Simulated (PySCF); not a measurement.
**One shape, several levels: C6H14 (2,3-dimethylbutane)**

Aim: a comparison of 4 runs (BHLYP/6-31G*, CAM-B3LYP/6-31G*, PBE0/6-31G*, r2SCAN/6-31G*) of C6H14 (2,3-dimethylbutane). The job is set up through a Python script.

Program for the calculation: PySCF 2.14.0.

**1. The structure to begin with**

C6H14 has 20 atoms, charge 0, and is taken as a singlet. As SMILES, `CC(C)C(C)C`. The coordinates come from a GFN2-xTB relaxation. This is one conformer, not always the lowest.

Some bond lengths: C1–C2 1.529 Å, C2–C3 1.527 Å, C2–C4 1.542 Å, C4–C5 1.529 Å, C4–C6 1.528 Å, C1–H7 1.088 Å, C1–H8 1.087 Å, C1–H9 1.088 Å, C2–H10 1.097 Å, C3–H11 1.087 Å, C3–H12 1.088 Å, C3–H13 1.087 Å, C4–H14 1.097 Å, C5–H15 1.087 Å, C5–H16 1.088 Å, C5–H17 1.088 Å. Some angles: C1–C2–C3 109.6°, C1–C2–C4 111.4°, C3–C2–C4 113.5°, C2–C4–C5 111.4°, C2–C4–C6 113.5°, C5–C4–C6 109.7°, C1–C2–H10 107.5°, C3–C2–H10 107.9°, C4–C2–H10 106.7°, C2–C1–H7 110.8°.

**2. A single-point energy at BHLYP/6-31G(d) (spherical functions) (run 1)**

input.py

```python
# CC(C)C(C)C
from pyscf import gto, dft

system = gto.M(
    atom=[
    ('C', (-0.851650, -1.699590, -0.711580)),
    ('C', (0.247150, -0.837120, -0.088870)),
    ('C', (1.214500, -0.373990, -1.176090)),
    ('C', (-0.347910, 0.319580, 0.739440)),
    ('C', (0.706640, 0.956390, 1.644650)),
    ('C', (-1.014600, 1.399280, -0.111420)),
    ('H', (-1.556060, -2.035040, 0.046620)),
    ('H', (-1.398470, -1.144320, -1.469430)),
    ('H', (-0.417170, -2.576900, -1.186030)),
    ('H', (0.806310, -1.470340, 0.611480)),
    ('H', (2.010560, 0.238460, -0.760840)),
    ('H', (1.670370, -1.238110, -1.655330)),
    ('H', (0.694530, 0.198290, -1.940030)),
    ('H', (-1.116930, -0.120350, 1.386500)),
    ('H', (1.461800, 1.473290, 1.057680)),
    ('H', (0.242730, 1.682230, 2.309040)),
    ('H', (1.199730, 0.202100, 2.254000)),
    ('H', (-1.774510, 0.974580, -0.762010)),
    ('H', (-1.495780, 2.131670, 0.533930)),
    ('H', (-0.281260, 1.919890, -0.721730)),
],
    basis='6-31g*',
    spin=0,
    max_memory=1860,
    verbose=3,
)

mf = dft.RKS(system, xc='bhandhlyp')
mf.grids.level = 5
mf.conv_tol = 1e-10
mf.kernel()
if not mf.converged:
    mf = mf.newton().run(mf.mo_coeff, mf.mo_occ)

etot = mf.e_tot
print('Final energy', etot)
```

Run with:

```bash
$ OMP_NUM_THREADS=1 python input.py
```

What it wrote:

```text
converged SCF energy = -236.913763003343
Final energy -236.91376300334326
```

It took 40 s on 1 thread of Intel Xeon at 2.70GHz, shared host; peak memory 0.63 GiB.

**3. A single-point energy at CAM-B3LYP/6-31G(d) (spherical functions) (run 2)**

input.py

```python
# CC(C)C(C)C
from pyscf import gto, dft

molecule = gto.Mole()
molecule.atom = '''
C     -0.851650    -1.699590    -0.711580
C      0.247150    -0.837120    -0.088870
C      1.214500    -0.373990    -1.176090
C     -0.347910     0.319580     0.739440
C      0.706640     0.956390     1.644650
C     -1.014600     1.399280    -0.111420
H     -1.556060    -2.035040     0.046620
H     -1.398470    -1.144320    -1.469430
H     -0.417170    -2.576900    -1.186030
H      0.806310    -1.470340     0.611480
H      2.010560     0.238460    -0.760840
H      1.670370    -1.238110    -1.655330
H      0.694530     0.198290    -1.940030
H     -1.116930    -0.120350     1.386500
H      1.461800     1.473290     1.057680
H      0.242730     1.682230     2.309040
H      1.199730     0.202100     2.254000
H     -1.774510     0.974580    -0.762010
H     -1.495780     2.131670     0.533930
H     -0.281260     1.919890    -0.721730
'''
molecule.basis = '6-31g*'
molecule.spin = 0
molecule.charge = 0
molecule.max_memory = 1860
molecule.verbose = 3
molecule.build()

mf = dft.RKS(molecule)
mf.xc = 'cam-b3lyp'
mf.grids.level = 5
mf.conv_tol = 1e-10
mf.kernel()
if not mf.converged:
    mf = mf.newton().run(mf.mo_coeff, mf.mo_occ)

energy = mf.e_tot
print('E(%s) = %.9f' % ('CAM-B3LYP', energy))
```

Run with:

```bash
$ OMP_NUM_THREADS=1 python input.py
```

What it wrote:

```text
converged SCF energy = -236.919201715538
E(CAM-B3LYP) = -236.919201716
```

Wall time 98 s (1 thread of Intel Xeon at 2.70GHz, shared host); peak memory 0.63 GiB.

Run 3 isn't shown in full; the table further down has it.

**4. The energy at r2SCAN/6-31G(d) (spherical functions) (run 4)**

run.py

```python
# CC(C)C(C)C
from pyscf import gto, dft

mol = gto.M(
    atom='''
C   -0.851650  -1.699590  -0.711580
C    0.247150  -0.837120  -0.088870
C    1.214500  -0.373990  -1.176090
C   -0.347910   0.319580   0.739440
C    0.706640   0.956390   1.644650
C   -1.014600   1.399280  -0.111420
H   -1.556060  -2.035040   0.046620
H   -1.398470  -1.144320  -1.469430
H   -0.417170  -2.576900  -1.186030
H    0.806310  -1.470340   0.611480
H    2.010560   0.238460  -0.760840
H    1.670370  -1.238110  -1.655330
H    0.694530   0.198290  -1.940030
H   -1.116930  -0.120350   1.386500
H    1.461800   1.473290   1.057680
H    0.242730   1.682230   2.309040
H    1.199730   0.202100   2.254000
H   -1.774510   0.974580  -0.762010
H   -1.495780   2.131670   0.533930
H   -0.281260   1.919890  -0.721730
''',
    verbose=4,
    max_memory=1860,
    basis='6-31g*',
    spin=0,
)

mf = dft.RKS(mol)
mf.xc = 'r2scan'
mf.conv_tol = 1e-10
mf.grids.level = 5
mf.kernel()
if not mf.converged:
    mf = mf.newton().run(mf.mo_coeff, mf.mo_occ)

energy = mf.e_tot
print(f'total energy: {energy:.8f} hartree')
```

Run with:

```bash
$ OMP_NUM_THREADS=1 python run.py
```

What it wrote:

```text
PySCF version 2.14.0

[... 91 lines left out ...]
converged SCF energy = -236.90706817484
total energy: -236.90706817 hartree
```

It took 81 s on 1 thread of Intel Xeon at 2.70GHz, shared host; peak memory 0.69 GiB.

**5. Overview of the runs**

```
run                                   level  energy (Eh)  dipole moment (D)  HOMO energy (eV)  LUMO energy (eV)  wall time
  1      BHLYP/6-31G* (spherical functions)  -236.913763               0.08             -9.75              3.38       40 s
  2  CAM-B3LYP/6-31G* (spherical functions)  -236.919202               0.08             -9.81              3.52       98 s
  3       PBE0/6-31G* (spherical functions)  -236.774524               0.09             -8.43              2.52       46 s
  4     r2SCAN/6-31G* (spherical functions)  -236.907068               0.08             -7.34              2.05       81 s
```

**6. Summary of results**

```
            quantity          value
 run 4: total energy  -236.90707 Eh
run 4: dipole moment         0.08 D
  run 4: HOMO energy       -7.34 eV
  run 4: LUMO energy        2.05 eV
run 4: HOMO–LUMO gap        9.39 eV
```

**Reading.** The dipole moment (its size) runs from 0.08 D (CAM-B3LYP/6-31G*) to 0.09 D (PBE0/6-31G*). The HOMO–LUMO gap runs from 9.39 eV (r2SCAN/6-31G*) to 13.33 eV (CAM-B3LYP/6-31G*). Totals of different functionals can't be ranked against each other. All runs together took 4.4 min, the longest 98 s.
